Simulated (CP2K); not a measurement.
# AlCl (aluminium monochloride): AM1

Aim: the energy change on altering one bond length of AlCl (aluminium monochloride) at AM1, from 2 runs. 

The calculation is run with CP2K 2026.2.

6 further runs of the same task are left out: 3 that didn't finish, 3 set aside as unsound or not needed.

## Step 1: Starting point

The species is AlCl (2 atoms), meant as a singlet with charge 0. SMILES: `[Al][Cl]`. Geometry: the measured bond length.

Bond lengths: Al1–Cl2 2.130 Å.

## Step 2: A single-point energy at AM1

molecule.inp

```
&FORCE_EVAL
 METHOD QS
 &DFT
  &QS
   METHOD AM1
   EPS_DEFAULT 1.0E-10
   &SE
    &COULOMB
     CUTOFF [angstrom] 50
     RC_RANGE [angstrom] 0
    &END COULOMB
    &EXCHANGE
     CUTOFF [angstrom] 50
     RC_RANGE [angstrom] 0
    &END EXCHANGE
   &END SE
  &END QS
  &POISSON
   PERIODIC NONE
   POISSON_SOLVER ANALYTIC
  &END POISSON
  &SCF
   SCF_GUESS ATOMIC
   EPS_SCF 1.0E-07
   MAX_SCF 80
   ADDED_MOS 4
   &DIAGONALIZATION
    ALGORITHM STANDARD
   &END DIAGONALIZATION
   &MIXING
    METHOD DIRECT_P_MIXING
    ALPHA 0.4
   &END MIXING
  &END SCF
  &PRINT
   &MOMENTS
    PERIODIC F
    REFERENCE COM
    MAX_MOMENT 1
   &END MOMENTS
   &MO ON
    ENERGIES T
    OCCUPATION_NUMBERS T
    NDIGITS 6
    &EACH
     QS_SCF 0
    &END EACH
    ADD_LAST NUMERIC
   &END MO
   &HIRSHFELD OFF
   &END HIRSHFELD
  &END PRINT
 &END DFT
 # structure
 &SUBSYS
  # vacuum box
  &CELL
   ABC 12 12 14.1
   PERIODIC NONE
  &END CELL
  &COORD
   Al     0.000000     0.000000     0.000000
   Cl     0.000000     0.000000     2.130113
  &END COORD
  &TOPOLOGY
   &CENTER_COORDINATES
   &END CENTER_COORDINATES
  &END TOPOLOGY
 &END SUBSYS
&END FORCE_EVAL

&GLOBAL
 PROJECT_NAME molecule
 RUN_TYPE ENERGY
 PRINT_LEVEL MEDIUM
&END GLOBAL
```

Command:

```bash
$ OMP_NUM_THREADS=1 cp2k.psmp -i molecule.inp -o molecule.out
```

Log:

```text
CP2K| version string:                                       CP2K version 2026.2
[...]
 GLOBAL| Method name                                                        CP2K
[...]
 GLOBAL| Run type                                                         ENERGY
[...]
 *** WARNING in qs_environment.F:2210 :: More added MOs requested than     ***
 *** available. The full set of unoccupied MOs will be used. Use           ***
 *** 'ADDED_MOS -1' to always use all available MOs and to get rid of this ***
[...]
                             - Atoms:                                          2
[...]
                             - Spherical basis functions:                      8
[...]
 Number of electrons:                                                         10
[...]
     1 P_Mix/Diag. 0.40E+00    0.0     1.22773105       -14.5395882710 -1.45E+01
[...]
    16 DIIS/Diag.  0.52E-07    0.0     0.00000004       -15.5766969023 -1.99E-13
  *** SCF run converged in    16 steps ***
  Core-core repulsion energy [eV]:                            122.57986157964868
  Core Hamiltonian energy [eV]:                              -701.16184630754356
  Two-electron integral energy [eV]:                          309.43701220425152
  Electronic energy [eV]:                                    -546.44334020541771
  Total energy [eV]:                                         -423.86347862576912
  Atomic reference energy [eV]:                               423.32338365518154
  Heat of formation [kcal/mol]:                               -12.45488688980172
[...]
 SE_DIPOLE| Moment [Debye]          0.00000000       0.00000000       1.14486039
 SE_DIPOLE| Derivative [a.u.]       0.00000000       0.00000000       0.00000000
 ENERGY| Total FORCE_EVAL ( QS ) energy [hartree]            -15.576696902301927
[...]
```

It took 0.91 s on 1 thread of Intel Xeon Platinum 8375C at 2.90GHz (Ice Lake), shared host; peak memory 0.19 GiB.

## Step 3: The distorted shape, same level

molecule.inp

```
&GLOBAL
  PROJECT_NAME molecule
  RUN_TYPE ENERGY
  PRINT_LEVEL MEDIUM
&END GLOBAL

&FORCE_EVAL
  METHOD QS
  &DFT
    &QS
      METHOD AM1
      EPS_DEFAULT 1.0E-10
      &SE
        &COULOMB
          CUTOFF [angstrom] 50
          RC_RANGE [angstrom] 0
        &END COULOMB
        &EXCHANGE
          CUTOFF [angstrom] 50
          RC_RANGE [angstrom] 0
        &END EXCHANGE
      &END SE
    &END QS
    &POISSON
      PERIODIC NONE
      POISSON_SOLVER ANALYTIC
    &END POISSON
    &SCF
      SCF_GUESS ATOMIC
      EPS_SCF 1.0E-07
      MAX_SCF 80
      ADDED_MOS 4
      &DIAGONALIZATION
        ALGORITHM STANDARD
      &END DIAGONALIZATION
      &MIXING
        METHOD DIRECT_P_MIXING
        ALPHA 0.4
      &END MIXING
    &END SCF
    &PRINT
      &MOMENTS
        PERIODIC F
        REFERENCE COM
        MAX_MOMENT 1
      &END MOMENTS
      &MO ON
        ENERGIES T
        OCCUPATION_NUMBERS T
        NDIGITS 6
        &EACH
          QS_SCF 0
        &END EACH
        ADD_LAST NUMERIC
      &END MO
      &HIRSHFELD OFF
      &END HIRSHFELD
    &END PRINT
  &END DFT
  &SUBSYS
    &CELL
      ABC 12 12 15.2
      PERIODIC NONE
    &END CELL
    &COORD
      Al     0.000000     0.000000    -1.065087
      Cl     0.000000     0.000000     2.130113
    &END COORD
    &TOPOLOGY
      &CENTER_COORDINATES
      &END CENTER_COORDINATES
    &END TOPOLOGY
  &END SUBSYS
&END FORCE_EVAL
```

Command:

```bash
$ OMP_NUM_THREADS=1 cp2k.psmp -i molecule.inp -o molecule.out
```

Log:

```text
CP2K| version string:                                       CP2K version 2026.2
[...]
 GLOBAL| Method name                                                        CP2K
[...]
 GLOBAL| Run type                                                         ENERGY
[...]
 *** WARNING in qs_environment.F:2210 :: More added MOs requested than     ***
 *** available. The full set of unoccupied MOs will be used. Use           ***
 *** 'ADDED_MOS -1' to always use all available MOs and to get rid of this ***
[...]
                             - Atoms:                                          2
[...]
                             - Spherical basis functions:                      8
[...]
 Number of electrons:                                                         10
[...]
     1 P_Mix/Diag. 0.40E+00    0.0     1.24996146       -14.6347086128 -1.46E+01
[...]
    19 DIIS/Diag.  0.86E-08    0.0     5.4144E-09       -15.4695092300 -1.60E-14
  *** SCF run converged in    19 steps ***
  Core-core repulsion energy [eV]:                             87.15772187995844
  Core Hamiltonian energy [eV]:                              -716.94094866121054
  Two-electron integral energy [eV]:                          417.67294610305220
  Electronic energy [eV]:                                    -508.10447560968447
  Total energy [eV]:                                         -420.94675372972603
  Atomic reference energy [eV]:                               423.32338365518154
  Heat of formation [kcal/mol]:                                54.80639241698979
[...]
 SE_DIPOLE| Moment [Debye]          0.00000000      -0.00000000       9.47485029
 SE_DIPOLE| Derivative [a.u.]       0.00000000       0.00000000       0.00000000
 ENERGY| Total FORCE_EVAL ( QS ) energy [hartree]            -15.469509229987336
[...]
```

Wall time 0.91 s (1 thread of Intel Xeon Platinum 8375C at 2.90GHz (Ice Lake), shared host); peak memory 0.19 GiB.

## Step 4: What came out

At AM1:

| quantity | value |
| --- | --- |
| first shape: total energy | -15.57670 Eh |
| first shape: dipole moment | 1.14 D |
| first shape: HOMO energy | -9.15 eV |
| first shape: LUMO energy | -0.61 eV |
| first shape: HOMO–LUMO gap | 8.53 eV |
| first shape: heat of formation | -12.5 kcal/mol |
| distorted shape: total energy | -15.46951 Eh |
| distorted shape: dipole moment | 9.47 D |
| distorted shape: HOMO energy | -8.78 eV |
| distorted shape: LUMO energy | -1.54 eV |
| distorted shape: HOMO–LUMO gap | 7.24 eV |
| distorted shape: heat of formation | 54.8 kcal/mol |
| energy change with the Al1–Cl2 bond stretched from 2.130 to 3.195 Å | 2.917 eV |

In words: With the Al1–Cl2 bond stretched from 2.130 to 3.195 Å the energy rises by 2.92 eV (281 kJ/mol). The first shape isn't relaxed at this level, so the change isn't measured from a minimum.
